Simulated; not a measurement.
A nudged elastic band was laid between two geometries of C₃H₆OS (11 atoms, charge 0, multiplicity 1).

Theory: RKS revPBE-D4/def2-SVP.

```
movable images  : 5
climbing image  : yes
spring          : 5.0 eV/Å²
optimiser       : quadratic models (default)
start path      : through a guess of the saddle point
force threshold : 0.05 eV/Å
iteration limit : 60
end points      : relaxed
```

Image 0:

```xyz
11
Properties=species:S:1:pos:R:3
C -0.712 2.244 -0.089
C -0.394 0.934 -0.155
S 0.322 0.010 1.173
C 0.924 -1.457 0.210
O -0.075 -2.119 -0.517
H -0.505 2.856 0.803
H -1.208 2.734 -0.940
H -0.622 0.324 -1.046
H 1.421 -2.088 0.983
H 1.687 -1.121 -0.520
H -0.772 -2.374 0.119
```

Image 6:

```xyz
11
Properties=species:S:1:pos:R:3
C -0.579 1.445 -0.627
C -0.414 1.246 0.698
S 0.173 -0.199 1.533
C 0.834 -1.214 0.141
O -0.118 -1.697 -0.769
H -0.403 0.656 -1.371
H -0.925 2.427 -0.986
H -0.648 2.045 1.424
H 1.405 -2.018 0.663
H 1.544 -0.584 -0.432
H -0.803 -2.166 -0.253
```

Question: What changes between the two ends?

Answer: No bond is made or broken. The dihedral C1–C2–S3–C4 goes from -164 to 12°.

Question: What energy profile does the band end with?

Answer: It converged. The highest image is number 3 of 0 to 6, 16.9 kJ/mol above the first end and 19.3 kJ/mol above the last; the last end lies 2.3 kJ/mol below the first. A vibrational analysis at the climbing image gives one clearly imaginary mode, 84i cm⁻¹: a first-order saddle point.

```csv
image,path coordinate (Å),energy (kJ/mol),dihedral C1–C2–S3–C4 (°)
0,0.00,0.0,-164
1,0.97,4.4,-135
2,1.94,13.2,-106
3,2.91,16.9,-76
4,3.91,13.5,-45
5,4.92,4.3,-16
6,5.92,-2.3,12
```

Question: What is the geometry of the highest image?

Answer: 
```xyz
11
Properties=species:S:1:pos:R:3
C -0.364 1.952 -0.265
C -1.025 0.843 0.117
S -0.381 -0.318 1.319
C 0.890 -1.198 0.283
O 0.370 -1.952 -0.773
H 0.622 2.209 0.155
H -0.791 2.632 -1.021
H -2.021 0.607 -0.296
H 1.452 -1.797 1.041
H 1.571 -0.442 -0.154
H -0.257 -2.593 -0.385
```

Question: What are the harmonic wavenumbers there?

Answer: 84i, 93, 204, 307, 381, 448, 602, 629, 684, 897, 905, 954, 994, 1069, 1147, 1241, 1268, 1340, 1347, 1419, 1611, 2917, 3053, 3067, 3098, 3169, 3667 cm⁻¹.

Time of the run: 110 s on 2 threads of Arm Neoverse V1, on a shared host, peak memory 0.14 GiB.
